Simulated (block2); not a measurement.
# NH (imidogen) at DMRG/cc-pVDZ, part 2 of 2

block2 0.5.4. The steps go on from the part before.

## (3) The doublet cation: a single-point energy at DMRG/cc-pVDZ

File run_dmrg.py:

```python
import numpy as np
from pyscf import cc, dft, gto, lo, mcscf, mp, scf
from pyblock2._pyscf.ao2mo import integrals as itg
from pyblock2.driver.core import DMRGDriver, SymmetryTypes

mol = gto.M(atom="""
N      0.000000     0.000000     0.000000
H      0.000000     0.000000     1.036210
""", basis="cc-pvdz", charge=1, spin=1, verbose=3)
print("basis functions                = %d" % (mol.nao))
mf = scf.ROHF(mol)
mf.conv_tol = 1e-10
mf.max_cycle = 200
mf.kernel()
if not mf.converged:
    mf = mf.newton().run(mf.mo_coeff, mf.mo_occ)
print(f"E(HF)                          = {mf.e_tot:.10f}")
# single-reference ladder for comparison
ref = scf.UHF(mol).run(mf.make_rdm1(), conv_tol=1e-10)
pt = mp.MP2(ref, frozen=1).run()
mycc = cc.CCSD(ref, frozen=1)
mycc.max_cycle = 150
mycc.kernel()
print(f"MP2 total energy               = {pt.e_tot:.10f}")
if mycc.converged:
    print("E(CCSD)                        = %.10f" % (mycc.e_tot))
    print(f"CCSD(T) total energy           = {mycc.e_tot + mycc.ccsd_t():.10f}")
# a few density functionals on the same geometry and basis
ks = dft.UKS(mol, xc="m06l").set(conv_tol=1e-9, verbose=3).run(mf.make_rdm1())
if ks.converged:
    print("E(M06-L)                       = %.8f" % (ks.e_tot))
ks = dft.UKS(mol, xc="lda,vwn5").set(conv_tol=1e-9, verbose=3).run(mf.make_rdm1())
if ks.converged:
    print(f"E(SVWN5)                       = {ks.e_tot:.8f}")
ks = dft.UKS(mol, xc="pbe0").set(conv_tol=1e-9, verbose=3).run(mf.make_rdm1())
if ks.converged:
    print("E(PBE0)                        = %.8f" % (ks.e_tot))
ks = dft.UKS(mol, xc="hse06").set(conv_tol=1e-9, verbose=3).run(mf.make_rdm1())
if ks.converged:
    print("E(HSE06)                       = %.8f" % (ks.e_tot))
# localise doubly occupied and virtual orbitals apart
mo = mf.mo_coeff.copy()
for a, b in ((1, 3), (4, 19)):
    if b - a > 1:
        mo[:, a:b] = lo.PM(mol, mo[:, a:b]).kernel()
mf.mo_coeff = mo
ncas, n_elec, spin, ecore, h1e, g2e, orb_sym = itg.get_rhf_integrals(mf, ncore=1, ncas=18, pg_symm=False, g2e_symm=8)
dmrg = DMRGDriver(scratch="./tmp", symm_type=SymmetryTypes.SU2, stack_mem=1500 << 20, n_threads=4)
dmrg.initialize_system(n_sites=ncas, n_elec=n_elec, spin=spin, orb_sym=orb_sym)
mpo = dmrg.get_qc_mpo(h1e=h1e, g2e=g2e, ecore=ecore, iprint=1)
occs = np.array([1.8] * 2 + [1.0] * 1 + [0.2] * 15)
psi = dmrg.get_random_mps(tag="GS", bond_dim=100, nroots=1, occs=occs)
bond_dims = [100] * 2 + [150] * 3 + [200] * 2
noises = [0.0001] * 2 + [0.0001] * 3 + [1e-05] * 2 + [0]
thrds = [1e-07] * 7
e = dmrg.dmrg(mpo, psi, n_sweeps=13, tol=1e-07, bond_dims=bond_dims, noises=noises, thrds=thrds, iprint=2)
ms, dws, es = dmrg.get_dmrg_results()
print("DW                             = %.3e" % (dws[-1]))
print(f"final energy                   = {e:.10f}")
dm1 = dmrg.get_1pdm(psi)
print("natural occupations            =", np.round(np.linalg.eigvalsh(dm1)[::-1], 5).tolist())
c_act = mf.mo_coeff[:, 1:19]
dm_ao = c_act @ dm1 @ c_act.T + 2 * mf.mo_coeff[:, :1] @ mf.mo_coeff[:, :1].T
print("dipole / D                     =", np.round(scf.hf.dip_moment(mol, dm_ao, verbose=0), 4).tolist())
print(f"max block entropy              = {max(dmrg.get_bipartite_entanglement(psi)):.4f}")
csf, coef = dmrg.get_csf_coefficients(psi, cutoff=0.08, iprint=1)
print(f"leading coefficient squared    = {np.max(np.abs(coef)) ** 2:.4f}")
# FCI check
ci = mcscf.CASCI(mf, 18, (3, 2))
ci.fix_spin_(ss=0.75)
ci.fcisolver.conv_tol = 1e-10
ci.fcisolver.max_cycle = 200
ci.kernel()
print("FCI energy                     = %.10f" % (ci.e_tot))
```

Started as:

```console
python run_dmrg.py
```

What it wrote:

```text
basis functions                = 19
converged SCF energy = -54.493608819852
E(HF)                          = -54.4936088199
converged SCF energy = -54.4978538480565  <S^2> = 0.75553821  2S+1 = 2.0055306
E(UMP2) = -54.5827495381259  E_corr = -0.084895690069415
E(SCS-UMP2) = -54.5890209680201  E_corr = -0.0911671199636047
E(UCCSD) = -54.60945639811745  E_corr = -0.1116025500610019
MP2 total energy               = -54.5827495381
E(CCSD)                        = -54.6094563981
UCCSD(T) correction = -0.00166370955093802
CCSD(T) total energy           = -54.6111201077
converged SCF energy = -54.7172121446323  <S^2> = 0.75205934  2S+1 = 2.0020583
E(M06-L)                       = -54.71721214
converged SCF energy = -54.2322756931373  <S^2> = 0.75141566  2S+1 = 2.0014152
E(SVWN5)                       = -54.23227569
converged SCF energy = -54.6611192833422  <S^2> = 0.75228324  2S+1 = 2.0022819
E(PBE0)                        = -54.66111928
converged SCF energy = -54.6667944416029  <S^2> = 0.75229519  2S+1 = 2.0022939
E(HSE06)                       = -54.66679444
integral symmetrize error =  0.0
integral cutoff error =  0.0
mpo terms =      57021

Build MPO | Nsites =    18 | Nterms =      57021 | Algorithm = FastBIP | Cutoff = 1.00e-20
 Site =     0 /    18 .. Mmpo =    13 DW = 0.00e+00 NNZ =       13 SPT = 0.0000 Tmvc = 0.002 T = 0.007
 Site =     1 /    18 .. Mmpo =    46 DW = 0.00e+00 NNZ =       54 SPT = 0.9097 Tmvc = 0.003 T = 0.008
 Site =     2 /    18 .. Mmpo =    80 DW = 0.00e+00 NNZ =      904 SPT = 0.7543 Tmvc = 0.003 T = 0.010
 Site =     3 /    18 .. Mmpo =   110 DW = 0.00e+00 NNZ =     1130 SPT = 0.8716 Tmvc = 0.003 T = 0.011
 Site =     4 /    18 .. Mmpo =   148 DW = 0.00e+00 NNZ =     1740 SPT = 0.8931 Tmvc = 0.004 T = 0.013
 Site =     5 /    18 .. Mmpo =   194 DW = 0.00e+00 NNZ =     2403 SPT = 0.9163 Tmvc = 0.004 T = 0.013
 Site =     6 /    18 .. Mmpo =   248 DW = 0.00e+00 NNZ =     3095 SPT = 0.9357 Tmvc = 0.004 T = 0.014
 Site =     7 /    18 .. Mmpo =   310 DW = 0.00e+00 NNZ =     3778 SPT = 0.9509 Tmvc = 0.004 T = 0.015
 Site =     8 /    18 .. Mmpo =   380 DW = 0.00e+00 NNZ =     4415 SPT = 0.9625 Tmvc = 0.004 T = 0.016
 Site =     9 /    18 .. Mmpo =   310 DW = 0.00e+00 NNZ =    24471 SPT = 0.7923 Tmvc = 0.005 T = 0.030
 Site =    10 /    18 .. Mmpo =   248 DW = 0.00e+00 NNZ =     3765 SPT = 0.9510 Tmvc = 0.002 T = 0.008
 Site =    11 /    18 .. Mmpo =   194 DW = 0.00e+00 NNZ =     3083 SPT = 0.9359 Tmvc = 0.001 T = 0.006
 Site =    12 /    18 .. Mmpo =   148 DW = 0.00e+00 NNZ =     2381 SPT = 0.9171 Tmvc = 0.001 T = 0.005
 Site =    13 /    18 .. Mmpo =   110 DW = 0.00e+00 NNZ =     1711 SPT = 0.8949 Tmvc = 0.001 T = 0.003
 Site =    14 /    18 .. Mmpo =    80 DW = 0.00e+00 NNZ =     1139 SPT = 0.8706 Tmvc = 0.000 T = 0.002
 Site =    15 /    18 .. Mmpo =    48 DW = 0.00e+00 NNZ =      909 SPT = 0.7633 Tmvc = 0.000 T = 0.002
 Site =    16 /    18 .. Mmpo =    14 DW = 0.00e+00 NNZ =       55 SPT = 0.9182 Tmvc = 0.000 T = 0.000
 Site =    17 /    18 .. Mmpo =     1 DW = 0.00e+00 NNZ =       14 SPT = 0.0000 Tmvc = 0.000 T = 0.000
Ttotal =      0.163 Tmvc-total = 0.043 MPO bond dimension =   380 MaxDW = 0.00e+00
NNZ =        55060 SIZE =       601985 SPT = 0.9085

Rank =     0 Ttotal =      0.165 MPO method = FastBipartite bond dimension =     380 NNZ =        55060 SIZE =       601985 SPT = 0.9085
Environment initialization | Nsites =    18 | Center =     0
 INIT-R <-- Site =   15 ..  Bmem =   200 B Rmem =   112 B T = 0.00
 INIT-R <-- Site =   14 ..  Bmem = 3.04 KB Rmem =   760 B T = 0.00
 INIT-R <-- Site =   13 ..  Bmem = 13.7 KB Rmem = 3.47 KB T = 0.00
 INIT-R <-- Site =   12 ..  Bmem = 49.6 KB Rmem = 8.82 KB T = 0.00
 INIT-R <-- Site =   11 ..  Bmem =  119 KB Rmem = 19.4 KB T = 0.00
 INIT-R <-- Site =   10 ..  Bmem =  263 KB Rmem = 38.1 KB T = 0.00
 INIT-R <-- Site =    9 ..  Bmem =  509 KB Rmem = 75.4 KB T = 0.00
 INIT-R <-- Site =    8 ..  Bmem =  996 KB Rmem =  125 KB T = 0.00
 INIT-R <-- Site =    7 ..  Bmem = 1.58 MB Rmem =  250 KB T = 0.02
 INIT-R <-- Site =    6 ..  Bmem = 2.18 MB Rmem =  250 KB T = 0.01
 INIT-R <-- Site =    5 ..  Bmem = 2.14 MB Rmem =  241 KB T = 0.01
 INIT-R <-- Site =    4 ..  Bmem = 2.03 MB Rmem =  236 KB T = 0.01
 INIT-R <-- Site =    3 ..  Bmem = 1.96 MB Rmem =  227 KB T = 0.00
 INIT-R <-- Site =    2 ..  Bmem = 1.87 MB Rmem =  215 KB T = 0.00
 INIT-R <-- Site =    1 ..  Bmem = 1.78 MB Rmem =  182 KB T = 0.00
 INIT-R <-- Site =    0 ..  Bmem = 1.12 MB Rmem =  225 KB T = 0.00
Time init sweep =        0.069 | MaxBmem = 2.18 MB | MaxRmem =  250 KB
 | Tread = 0.000 | Twrite = 0.003 | Tfpread = 0.000 | Tfpwrite = 0.002 | data = 2.05 MB | cpsd = 1.67 MB | Tasync = 0.000

[... 2 lines left out ...]
 --> Site =    1-   2 .. Mmps =   15 Ndav =  23 E =    -54.5300331175 Error = 0.00e+00 FLOPS = 3.21e+09 Tdav = 0.00 T = 0.01
[... 4 lines left out ...]
 --> Site =    6-   7 .. Mmps =  100 Ndav =   5 E =    -54.5904176748 Error = 4.09e-08 FLOPS = 3.36e+10 Tdav = 0.00 T = 0.04
[... 4 lines left out ...]
 --> Site =   11-  12 .. Mmps =  100 Ndav =   4 E =    -54.5995080261 Error = 3.17e-10 FLOPS = 1.87e+10 Tdav = 0.00 T = 0.03
[... 4 lines left out ...]
 --> Site =   16-  17 .. Mmps =   15 Ndav =   4 E =    -54.6093311621 Error = 3.86e-21 FLOPS = 3.97e+08 Tdav = 0.00 T = 0.00
[... 13 lines left out ...]
 <-- Site =   12-  13 .. Mmps =   81 Ndav =   4 E =    -54.6096284787 Error = 0.00e+00 FLOPS = 1.94e+10 Tdav = 0.00 T = 0.02
[... 4 lines left out ...]
 <-- Site =    7-   8 .. Mmps =  100 Ndav =   4 E =    -54.6104952578 Error = 2.47e-07 FLOPS = 3.69e+10 Tdav = 0.02 T = 0.07
[... 4 lines left out ...]
 <-- Site =    2-   3 .. Mmps =  100 Ndav =   1 E =    -54.6113564688 Error = 1.00e-07 FLOPS = 1.41e+10 Tdav = 0.00 T = 0.02
[... 13 lines left out ...]
 --> Site =    2-   3 .. Mmps =   48 Ndav =   1 E =    -54.6113564688 Error = 0.00e+00 FLOPS = 1.33e+10 Tdav = 0.00 T = 0.01
[... 4 lines left out ...]
 --> Site =    7-   8 .. Mmps =  150 Ndav =   3 E =    -54.6114995523 Error = 1.42e-07 FLOPS = 4.63e+10 Tdav = 0.02 T = 0.10
[... 4 lines left out ...]
 --> Site =   12-  13 .. Mmps =  150 Ndav =   3 E =    -54.6115552258 Error = 3.48e-09 FLOPS = 3.09e+10 Tdav = 0.00 T = 0.04
[... 13 lines left out ...]
 <-- Site =   16-  17 .. Mmps =    3 Ndav =   1 E =    -54.6115609045 Error = 0.00e+00 FLOPS = 4.83e+08 Tdav = 0.00 T = 0.00
[... 4 lines left out ...]
 <-- Site =   11-  12 .. Mmps =  150 Ndav =   2 E =    -54.6115609415 Error = 8.48e-10 FLOPS = 3.26e+10 Tdav = 0.01 T = 0.07
[... 4 lines left out ...]
 <-- Site =    6-   7 .. Mmps =  150 Ndav =   3 E =    -54.6115745861 Error = 2.48e-07 FLOPS = 5.03e+10 Tdav = 0.02 T = 0.11
[... 4 lines left out ...]
 <-- Site =    1-   2 .. Mmps =  146 Ndav =   1 E =    -54.6115890475 Error = 3.40e-20 FLOPS = 7.00e+09 Tdav = 0.00 T = 0.02
[... 13 lines left out ...]
 --> Site =    3-   4 .. Mmps =  130 Ndav =   1 E =    -54.6115890475 Error = 0.00e+00 FLOPS = 2.31e+10 Tdav = 0.00 T = 0.03
[... 4 lines left out ...]
 --> Site =    8-   9 .. Mmps =  150 Ndav =   2 E =    -54.6115883323 Error = 8.93e-08 FLOPS = 4.81e+10 Tdav = 0.02 T = 0.31
[... 4 lines left out ...]
 --> Site =   13-  14 .. Mmps =  150 Ndav =   1 E =    -54.6115881407 Error = 3.68e-10 FLOPS = 1.43e+10 Tdav = 0.00 T = 0.03
[... 13 lines left out ...]
 <-- Site =   15-  16 .. Mmps =   10 Ndav =   1 E =    -54.6115881406 Error = 0.00e+00 FLOPS = 4.63e+09 Tdav = 0.00 T = 0.01
[... 4 lines left out ...]
 <-- Site =   10-  11 .. Mmps =  200 Ndav =   2 E =    -54.6115881941 Error = 9.27e-11 FLOPS = 3.28e+10 Tdav = 0.02 T = 0.11
[... 4 lines left out ...]
 <-- Site =    5-   6 .. Mmps =  200 Ndav =   3 E =    -54.6115963484 Error = 1.30e-08 FLOPS = 5.01e+10 Tdav = 0.03 T = 0.13
[... 4 lines left out ...]
 <-- Site =    0-   1 .. Mmps =   33 Ndav =   1 E =    -54.6115967136 Error = 1.39e-20 FLOPS = 1.48e+09 Tdav = 0.00 T = 0.01
[... 13 lines left out ...]
 --> Site =    4-   5 .. Mmps =  200 Ndav =   1 E =    -54.6115967136 Error = 2.06e-09 FLOPS = 3.90e+10 Tdav = 0.01 T = 0.07
[... 4 lines left out ...]
 --> Site =    9-  10 .. Mmps =  200 Ndav =   2 E =    -54.6116000113 Error = 3.39e-09 FLOPS = 4.61e+10 Tdav = 0.04 T = 0.47
[... 4 lines left out ...]
 --> Site =   14-  15 .. Mmps =  200 Ndav =   1 E =    -54.6116004389 Error = 2.91e-16 FLOPS = 9.41e+09 Tdav = 0.00 T = 0.03
[... 13 lines left out ...]
 <-- Site =   14-  15 .. Mmps =   31 Ndav =   1 E =    -54.6116004389 Error = 0.00e+00 FLOPS = 9.62e+09 Tdav = 0.00 T = 0.02
[... 4 lines left out ...]
 <-- Site =    9-  10 .. Mmps =  176 Ndav =   2 E =    -54.6116004608 Error = 2.65e-21 FLOPS = 5.04e+10 Tdav = 0.03 T = 0.39
 <-- Site =    8-   9 .. Mmps =  184 Ndav =   2 E =    -54.6116004933 Error = 2.37e-21 FLOPS = 4.92e+10 Tdav = 0.05 T = 0.44
 <-- Site =    7-   8 .. Mmps =  190 Ndav =   2 E =    -54.6116005702 Error = 8.29e-21 FLOPS = 4.83e+10 Tdav = 0.04 T = 0.19
 <-- Site =    6-   7 .. Mmps =  200 Ndav =   3 E =    -54.6116009225 Error = 9.57e-10 FLOPS = 5.05e+10 Tdav = 0.05 T = 0.16
 <-- Site =    5-   6 .. Mmps =  200 Ndav =   3 E =    -54.6116010067 Error = 3.67e-11 FLOPS = 5.49e+10 Tdav = 0.03 T = 0.13
 <-- Site =    4-   5 .. Mmps =  156 Ndav =   2 E =    -54.6116010139 Error = 7.73e-20 FLOPS = 1.66e+10 Tdav = 0.03 T = 0.10
 <-- Site =    3-   4 .. Mmps =  100 Ndav =   1 E =    -54.6116010139 Error = 5.91e-20 FLOPS = 2.48e+10 Tdav = 0.00 T = 0.04
 <-- Site =    2-   3 .. Mmps =   64 Ndav =   1 E =    -54.6116010139 Error = 1.16e-19 FLOPS = 1.20e+10 Tdav = 0.00 T = 0.02
 <-- Site =    1-   2 .. Mmps =   31 Ndav =   1 E =    -54.6116010139 Error = 4.58e-20 FLOPS = 3.02e+09 Tdav = 0.00 T = 0.01
 <-- Site =    0-   1 .. Mmps =   14 Ndav =   1 E =    -54.6116010139 Error = 2.18e-20 FLOPS = 1.44e+08 Tdav = 0.00 T = 0.00
Time elapsed =     10.745 | E =     -54.6116010139 | DE = -5.74e-07 | DW = 9.56758e-10
Time sweep =        1.797 | 12.0 GFLOP/SWP
 | Dmem = 16.5 MB (2%) | Imem = 57.6 KB (97%) | Hmem = 346 MB | Wmem = 178 KB | Pmem = 0 B
 | Tread = 0.057 | Twrite = 0.054 | Tfpread = 0.056 | Tfpwrite = 0.052 | Tmporead = 0.000
 | data = 82.8 MB | cpsd = 63.7 MB | Tasync = 0.000
 | Trot = 0.072 | Tctr = 0.001 | Tint = 0.001 | Tmid = 0.000 | Tdctr = 0.002 | Tdiag = 0.009 | Tinfo = 0.011
 | Teff = 1.242 | Tprt = 0.000 | Teig = 0.290 | Tblk = 1.636 | Tmve = 0.159 | Tdm = 0.001 | Tsplt = 0.015 | Tsvd = 0.000 | Torth = 0.000

Sweep =    8 | Direction =  forward | Bond dimension =  200 | Noise =  0.00e+00 | Dav threshold =  1.00e-08
 --> Site =    0-   1 .. Mmps =    4 Ndav =   1 E =    -54.6116010139 Error = 0.00e+00 FLOPS = 2.12e+08 Tdav = 0.00 T = 0.00
 --> Site =    1-   2 .. Mmps =   15 Ndav =   1 E =    -54.6116010139 Error = 0.00e+00 FLOPS = 3.34e+09 Tdav = 0.00 T = 0.01
 --> Site =    2-   3 .. Mmps =   46 Ndav =   1 E =    -54.6116010139 Error = 8.41e-25 FLOPS = 1.15e+10 Tdav = 0.00 T = 0.01
 --> Site =    3-   4 .. Mmps =  100 Ndav =   1 E =    -54.6116010139 Error = 8.72e-21 FLOPS = 2.47e+10 Tdav = 0.00 T = 0.03
 --> Site =    4-   5 .. Mmps =  158 Ndav =   1 E =    -54.6116010139 Error = 3.09e-20 FLOPS = 3.86e+10 Tdav = 0.01 T = 0.06
 --> Site =    5-   6 .. Mmps =  200 Ndav =   1 E =    -54.6116010139 Error = 3.29e-18 FLOPS = 3.83e+10 Tdav = 0.02 T = 0.10
 --> Site =    6-   7 .. Mmps =  200 Ndav =   2 E =    -54.6116010725 Error = 3.89e-09 FLOPS = 5.40e+10 Tdav = 0.04 T = 0.18
 --> Site =    7-   8 .. Mmps =  200 Ndav =   2 E =    -54.6116011721 Error = 1.08e-09 FLOPS = 5.60e+10 Tdav = 0.04 T = 0.24
 --> Site =    8-   9 .. Mmps =  200 Ndav =   2 E =    -54.6116012832 Error = 1.12e-10 FLOPS = 5.29e+10 Tdav = 0.05 T = 0.49
 --> Site =    9-  10 .. Mmps =  200 Ndav =   2 E =    -54.6116013019 Error = 4.45e-12 FLOPS = 5.06e+10 Tdav = 0.04 T = 0.47
 --> Site =   10-  11 .. Mmps =  200 Ndav =   2 E =    -54.6116013237 Error = 9.98e-13 FLOPS = 5.73e+10 Tdav = 0.03 T = 0.16
 --> Site =   11-  12 .. Mmps =  164 Ndav =   2 E =    -54.6116013290 Error = 4.50e-20 FLOPS = 5.20e+10 Tdav = 0.02 T = 0.11
 --> Site =   12-  13 .. Mmps =  112 Ndav =   2 E =    -54.6116013328 Error = 3.32e-20 FLOPS = 3.66e+10 Tdav = 0.01 T = 0.06
 --> Site =   13-  14 .. Mmps =   78 Ndav =   2 E =    -54.6116013340 Error = 2.07e-20 FLOPS = 2.25e+10 Tdav = 0.00 T = 0.03
 --> Site =   14-  15 .. Mmps =   39 Ndav =   2 E =    -54.6116013380 Error = 1.96e-20 FLOPS = 1.12e+10 Tdav = 0.00 T = 0.02
 --> Site =   15-  16 .. Mmps =   11 Ndav =   1 E =    -54.6116013380 Error = 8.47e-21 FLOPS = 8.74e+08 Tdav = 0.00 T = 0.01
 --> Site =   16-  17 .. Mmps =    6 Ndav =   1 E =    -54.6116013380 Error = 1.59e-21 FLOPS = 1.87e+07 Tdav = 0.00 T = 0.00
Time elapsed =     12.708 | E =     -54.6116013380 | DE = -3.24e-07 | DW = 3.88748e-09
Time sweep =        1.963 | 12.5 GFLOP/SWP
 | Dmem = 18.1 MB (2%) | Imem = 57.6 KB (97%) | Hmem = 358 MB | Wmem = 203 KB | Pmem = 0 B
 | Tread = 0.122 | Twrite = 0.062 | Tfpread = 0.121 | Tfpwrite = 0.060 | Tmporead = 0.000
 | data = 97.8 MB | cpsd = 74.3 MB | Tasync = 0.000
 | Trot = 0.090 | Tctr = 0.002 | Tint = 0.001 | Tmid = 0.000 | Tdctr = 0.075 | Tdiag = 0.010 | Tinfo = 0.013
 | Teff = 1.346 | Tprt = 0.000 | Teig = 0.264 | Tblk = 1.776 | Tmve = 0.186 | Tdm = 0.001 | Tsplt = 0.018 | Tsvd = 0.000 | Torth = 0.000

Sweep =    9 | Direction = backward | Bond dimension =  200 | Noise =  0.00e+00 | Dav threshold =  1.00e-08
 <-- Site =   16-  17 .. Mmps =    3 Ndav =   1 E =    -54.6116013380 Error = 0.00e+00 FLOPS = 2.02e+07 Tdav = 0.00 T = 0.00
 <-- Site =   15-  16 .. Mmps =   10 Ndav =   1 E =    -54.6116013380 Error = 0.00e+00 FLOPS = 9.40e+08 Tdav = 0.00 T = 0.01
 <-- Site =   14-  15 .. Mmps =   32 Ndav =   1 E =    -54.6116013380 Error = 3.23e-26 FLOPS = 7.15e+09 Tdav = 0.00 T = 0.01
 <-- Site =   13-  14 .. Mmps =   74 Ndav =   1 E =    -54.6116013380 Error = 2.52e-23 FLOPS = 1.86e+10 Tdav = 0.00 T = 0.02
 <-- Site =   12-  13 .. Mmps =  108 Ndav =   1 E =    -54.6116013380 Error = 1.12e-22 FLOPS = 3.30e+10 Tdav = 0.00 T = 0.05
 <-- Site =   11-  12 .. Mmps =  158 Ndav =   1 E =    -54.6116013380 Error = 3.53e-22 FLOPS = 4.80e+10 Tdav = 0.01 T = 0.08
 <-- Site =   10-  11 .. Mmps =  200 Ndav =   1 E =    -54.6116013380 Error = 3.01e-22 FLOPS = 4.03e+10 Tdav = 0.02 T = 0.14
 <-- Site =    9-  10 .. Mmps =  200 Ndav =   1 E =    -54.6116013380 Error = 3.32e-21 FLOPS = 4.47e+10 Tdav = 0.03 T = 0.49
 <-- Site =    8-   9 .. Mmps =  200 Ndav =   2 E =    -54.6116013396 Error = 1.31e-10 FLOPS = 5.29e+10 Tdav = 0.06 T = 0.56
 <-- Site =    7-   8 .. Mmps =  200 Ndav =   2 E =    -54.6116013503 Error = 1.21e-09 FLOPS = 5.26e+10 Tdav = 0.05 T = 0.25
 <-- Site =    6-   7 .. Mmps =  200 Ndav =   2 E =    -54.6116013705 Error = 3.59e-09 FLOPS = 4.78e+10 Tdav = 0.04 T = 0.20
 <-- Site =    5-   6 .. Mmps =  200 Ndav =   1 E =    -54.6116013407 Error = 2.34e-20 FLOPS = 3.42e+10 Tdav = 0.02 T = 0.11
 <-- Site =    4-   5 .. Mmps =  155 Ndav =   1 E =    -54.6116013407 Error = 7.77e-20 FLOPS = 3.74e+10 Tdav = 0.01 T = 0.07
 <-- Site =    3-   4 .. Mmps =   96 Ndav =   1 E =    -54.6116013407 Error = 6.30e-20 FLOPS = 2.42e+10 Tdav = 0.00 T = 0.04
 <-- Site =    2-   3 .. Mmps =   62 Ndav =   1 E =    -54.6116013407 Error = 1.24e-19 FLOPS = 1.19e+10 Tdav = 0.00 T = 0.02
 <-- Site =    1-   2 .. Mmps =   30 Ndav =   1 E =    -54.6116013407 Error = 3.83e-20 FLOPS = 2.95e+09 Tdav = 0.00 T = 0.01
 <-- Site =    0-   1 .. Mmps =   13 Ndav =   1 E =    -54.6116013407 Error = 1.81e-20 FLOPS = 1.67e+08 Tdav = 0.00 T = 0.00
Time elapsed =     14.758 | E =     -54.6116013705 | DE = -3.25e-08 | DW = 3.59234e-09
Time sweep =        2.051 | 11.0 GFLOP/SWP
 | Dmem = 18.1 MB (2%) | Imem = 57.6 KB (97%) | Hmem = 406 MB | Wmem = 204 KB | Pmem = 0 B
 | Tread = 0.061 | Twrite = 0.063 | Tfpread = 0.060 | Tfpwrite = 0.061 | Tmporead = 0.000
 | data = 97.5 MB | cpsd = 73.8 MB | Tasync = 0.000
 | Trot = 0.092 | Tctr = 0.001 | Tint = 0.001 | Tmid = 0.000 | Tdctr = 0.002 | Tdiag = 0.010 | Tinfo = 0.011
 | Teff = 1.385 | Tprt = 0.000 | Teig = 0.253 | Tblk = 1.861 | Tmve = 0.188 | Tdm = 0.002 | Tsplt = 0.018 | Tsvd = 0.000 | Torth = 0.000

DW                             = 3.592e-09
final energy                   = -54.6116013705
natural occupations            = [1.9645, 1.9283, 0.99356, 0.05778, 0.0236, 0.00712, 0.00565, 0.00476, 0.00427, 0.00368, 0.0028, 0.00176, 0.00063, 0.00049, 0.00048, 0.00045, 0.00015, 2e-05]
dipole / D                     = [-0.0001, 0.0, 2.2619]
max block entropy              = 0.9565
DTRIE T =      0.002
Number of CSF =          4 (cutoff =      0.08)
Sum of weights of included CSF =    0.960214116295418

CSF          0 220-00000000000000  =    0.718044780314978
CSF          1 22-000000000000000  =   -0.650410312135094
CSF          2 202-00000000000000  =   -0.108679787090593
CSF          3 20-200000000000000  =    0.098898632468332
leading coefficient squared    = 0.5156
CASCI E = -54.6116102151504  E(CI) = -12.4321939464733  S^2 = 0.7500000
FCI energy                     = -54.6116102152
```

Run time: 19 s. Hardware: 4 threads of Intel Xeon Platinum 8488C (Sapphire Rapids), shared host; peak memory 0.75 GiB.

## (4) Outcome

What follows sums up all 2 parts.

At DMRG/cc-pVDZ, 1 core orbital frozen:

```
                                                                    quantity         value
                                           run 1, DMRG/cc-pVDZ: total energy  -55.09165 Eh
run 1, DMRG/cc-pVDZ: dipole moment (of the density that the program reports)        1.53 D
                                                doublet cation: total energy  -54.61160 Eh
                          vertical ionisation energy (to the doublet cation)     13.063 eV
```

**Reading.** The vertical ionisation energy comes to 13.06 eV (1260 kJ/mol).
